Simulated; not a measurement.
**One shape, several levels: singlet CH2**

Wanted: a comparison of 6 runs (CAM-B3LYP/3-21G, HSE06/3-21G, PBE0/3-21G, revPBE/3-21G, wB97M-V/3-21G, CCSDT(Q)/cc-pVDZ) of singlet CH2. 

Program for the calculation: unnamed code.

61 further runs of the same task are left out: 2 that didn't finish, 59 set aside as unsound or not needed.

**1. The system as given**

CH2 has 3 atoms, charge 0, and is taken as a singlet. As SMILES of the parent species, `[CH2]`. The coordinates come from a GFN2-xTB relaxation. That shape belongs to the parent species and isn't relaxed for this state.

Bond lengths: C1–H2 1.062 Å, C1–H3 1.062 Å. Angles: H2–C1–H3 135.1°.

**2. The energy at CAM-B3LYP/3-21G (run 1)**

File run.yaml:

```yaml
crystal:
  periodic: [false, false, false]
  atoms:
    - {symbol: C, position_ang: [0.161210, -0.206190, 0.067950]}
    - {symbol: H, position_ang: [0.548430, 0.731710, 0.380840]}
    - {symbol: H, position_ang: [-0.709640, -0.525520, -0.448790]}
basis:
  gaussian:
    orbitals: 3-21G.json
hamiltonian:
  xc: {name: CAM-B3LYP}
accuracy: high
```

The basis set 3-21G is read from a file made from the Basis Set Exchange's data (not shown).

Started as:

```sh
dft run run.yaml --threads 1 --pin off --max-ram 2610MiB --events-out events.jsonl --progress --plain --runs-dir runs
```

Output:

```text
Warning: RAYON_NUM_THREADS=1 ignored (pool sized by the plan → 1); use --threads N
Functional definition: CAM-B3LYP
  name "CAM-B3LYP"
  parameter alpha = 0.19
  parameter beta = 0.46
  parameter omega = 0.33/bohr
  parameter ac = 0.81
  exchange = (1 - alpha - beta)*b88_x + beta*b88_x_sr(omega) + alpha*exact_x + beta*exact_x_lr(omega)
  correlation = (1 - ac)*vwn5_c + ac*lyp_c
250 factors; integrals over basis functions are off by at most 3.3e-9 eV
110 factors; integrals over basis functions are off by at most 9.7e-10 eV
mean field evaluation 1: about -1056.9096 eV, gradient 1.3e1 eV
mean field evaluation 2: about -1057.1803 eV, gradient 6.6e0 eV
mean field evaluation 4: about -1057.2855 eV, gradient 2.8e-1 eV
mean field evaluation 8: about -1057.2732 eV, gradient 6.3e-4 eV
mean field evaluation 16: about -1057.2732 eV, gradient 5.9e-9 eV
mean field -1057.27320814 eV, -38.8540737537 hartree, gradient 4.8e-9 eV, S^2 0.000000; 0 other end points of the search recorded, 0 dependent functions left out
reference -1057.27321825 eV, -38.8540741250 hartree; 4, 4 occupied and 9, 9 virtual orbitals, 250 factors
Total energy: -1057.27321825 eV, -38.8540741250 hartree
```

It took 0.38 s on 1 thread of Arm Neoverse V2, shared host.

**3. The energy at HSE06/3-21G (run 2)**

File molecule.yaml:

```yaml
crystal:
  periodic: [false, false, false]
  atoms:
    - {symbol: C, position_ang: [0.161210, -0.206190, 0.067950]}
    - {symbol: H, position_ang: [0.548430, 0.731710, 0.380840]}
    - {symbol: H, position_ang: [-0.709640, -0.525520, -0.448790]}
basis:
  gaussian:
    orbitals: 3-21G.json
hamiltonian:
  xc: hse06
accuracy: high
```

The basis set 3-21G is read from a file made from the Basis Set Exchange's data (not shown).

Started as:

```sh
dft run molecule.yaml --threads 1 --pin off --max-ram 2610MiB --events-out events.jsonl --progress --plain --runs-dir runs
```

Output:

```text
Warning: RAYON_NUM_THREADS=1 ignored (pool sized by the plan → 1); use --threads N
Functional definition: HSE06
  name "HSE06"
  parameter a = 0.25
  parameter omega = 0.11/bohr
  exchange = pbe_x - a*pbe_x_sr(omega) + a*exact_x_sr(omega)
  correlation = pbe_c
250 factors; integrals over basis functions are off by at most 3.3e-9 eV
48 factors; integrals over basis functions are off by at most 9.4e-10 eV
mean field evaluation 1: about -1055.8002 eV, gradient 1.5e1 eV
mean field evaluation 2: about -1056.0573 eV, gradient 1.1e1 eV
mean field evaluation 4: about -1056.3663 eV, gradient 2.3e-1 eV
mean field evaluation 8: about -1056.3538 eV, gradient 1.5e-3 eV
mean field evaluation 16: about -1056.3538 eV, gradient 5.8e-9 eV
mean field -1056.35383342 eV, -38.8202873559 hartree, gradient 5.8e-9 eV, S^2 0.000000; 0 other end points of the search recorded, 0 dependent functions left out
reference -1056.35383474 eV, -38.8202874043 hartree; 4, 4 occupied and 9, 9 virtual orbitals, 250 factors
Total energy: -1056.35383474 eV, -38.8202874043 hartree
```

It took 0.42 s on 1 thread of Arm Neoverse V2, shared host.

Runs 3 to 4 aren't shown in full; the table further down has their settings and results.

**4. The energy at wB97M-V/3-21G (run 5)**

File run.yaml:

```yaml
crystal:
  periodic: [false, false, false]
  atoms:
    - symbol: C
      position_ang: [0.161210, -0.206190, 0.067950]
    - symbol: H
      position_ang: [0.548430, 0.731710, 0.380840]
    - symbol: H
      position_ang: [-0.709640, -0.525520, -0.448790]
basis:
  gaussian:
    orbitals: 3-21G.json
hamiltonian:
  xc: {name: wB97M-V}
accuracy: high
```

The basis set 3-21G is read from a file made from the Basis Set Exchange's data (not shown).

Started as:

```sh
dft run run.yaml --threads 1 --pin off --max-ram 2610MiB --events-out events.jsonl --progress --plain --runs-dir runs
```

Output:

```text
Warning: RAYON_NUM_THREADS=1 ignored (pool sized by the plan → 1); use --threads N
Functional definition: wB97M-V
  name "wB97M-V"
  parameter omega = 0.3/bohr
  parameter cx = 0.15
  parameter cx01 = 1.007
  parameter cx10 = 0.259
  parameter css00 = 0.443
  parameter css04 = -1.437
  parameter css10 = -4.535
  parameter css20 = -3.390
  parameter css43 = 4.278
  parameter cos00 = 1.000
  parameter cos10 = 1.358
  parameter cos20 = 2.924
  parameter cos21 = -8.812
  parameter cos60 = -1.390
  parameter cos61 = 9.142
  parameter b = 6.0
  parameter c = 0.01
  gx(w, u) = 1 - cx + cx01*u + cx10*w
  gss(w, u) = css00 + css04*u^4 + css10*w + css20*w^2 + css43*w^4*u^3
  gos(w, u) = cos00 + cos10*w + (cos20 + cos21*u)*w^2 + (cos60 + cos61*u)*w^6
  exchange = spin_sum(e_x_unif_sr(omega)*gx(b97_w, b97_u_x)) + cx*exact_x_sr(omega) + exact_x_lr(omega)
  correlation = spin_sum(e_c_pw_mod_same_spin*gss(b97_w, b97_u_same))
      + integral(e_c_pw_mod_opposite_spin*gos(b97_w_opposite, b97_u_opposite)) + vv10(b, c)
250 factors; integrals over basis functions are off by at most 3.3e-9 eV
105 factors; integrals over basis functions are off by at most 1.4e-9 eV
mean field evaluation 1: about -1057.1462 eV, gradient 1.0e1 eV
mean field evaluation 2: about -1057.3450 eV, gradient 4.0e0 eV
mean field evaluation 4: about -1057.3841 eV, gradient 3.8e-1 eV
mean field evaluation 8: about -1057.3754 eV, gradient 1.4e-3 eV
mean field evaluation 16: about -1057.3754 eV, gradient 2.1e-8 eV
mean field -1057.37543603 eV, -38.8578305592 hartree, gradient 1.4e-8 eV, S^2 0.000000; 0 other end points of the search recorded, 0 dependent functions left out
reference -1057.37543763 eV, -38.8578306180 hartree; 4, 4 occupied and 9, 9 virtual orbitals, 250 factors
Total energy: -1057.37543763 eV, -38.8578306180 hartree
```

Run time: 3.6 s. Hardware: 1 thread of Arm Neoverse V2, shared host; peak memory 0.14 GiB.

**5. A single-point energy at CCSDT(Q)/cc-pVDZ (run 6)**

File run.yaml:

```yaml
crystal:
  periodic: [false, false, false]
  atoms:
    - {symbol: C, position_ang: [0.161210, -0.206190, 0.067950]}
    - {symbol: H, position_ang: [0.548430, 0.731710, 0.380840]}
    - {symbol: H, position_ang: [-0.709640, -0.525520, -0.448790]}
basis:
  gaussian: {orbitals: cc-pVDZ}
correlation: {method: ccsdt_q, frozen_orbitals: {C: 1, H: 0}}
accuracy: high
scf: {omitted_lower_state_checks: [cluster_reference, increment]}
```

Started as:

```sh
dft run run.yaml --threads 1 --pin off --max-ram 2610MiB --events-out events.jsonl --progress --plain --runs-dir runs
```

Output:

```text
Warning: RAYON_NUM_THREADS=1 ignored (pool sized by the plan → 1); use --threads N
[... 11 lines left out ...]
1 core orbitals not correlated: weight in the atoms' cores, before any rotation towards them, 1.000 or more for the frozen orbitals, at most 0.000 for the correlated occupied ones
[... 25 lines left out ...]
Total energy: -1061.22155778 eV, -38.9991729265 hartree
Checks for a lower state left out: cluster_reference, increment
```

Wall time 0.58 s (1 thread of Arm Neoverse V2, shared host).

**6. All runs side by side**

```
run             level  frozen core orbitals  energy (Eh)  wall time
  1   CAM-B3LYP/3-21G                     –   -38.854074     0.38 s
  2       HSE06/3-21G                     –   -38.820287     0.42 s
  3        PBE0/3-21G                     –   -38.822862     0.31 s
  4      revPBE/3-21G                     –   -38.863713     0.46 s
  5     wB97M-V/3-21G                     –   -38.857831      3.6 s
  6  CCSDT(Q)/cc-pVDZ                     1   -38.999173     0.58 s
```

**7. Outcome**

| quantity | value |
| --- | --- |
| run 6: total energy | -38.99917 Eh |
| run 6: correlation energy (1 core orbital frozen) | -140.4 mEh |
| run 6: T1 diagnostic | 0.009 |

In words: Totals of different functionals can't be ranked against each other. In run 6 the log says that unrestricted orbitals would lower the reference, so the values rest on an unstable closed-shell determinant (other closed-shell runs at this shape may share the fault). All runs together took 5.8 s, the longest 3.6 s.
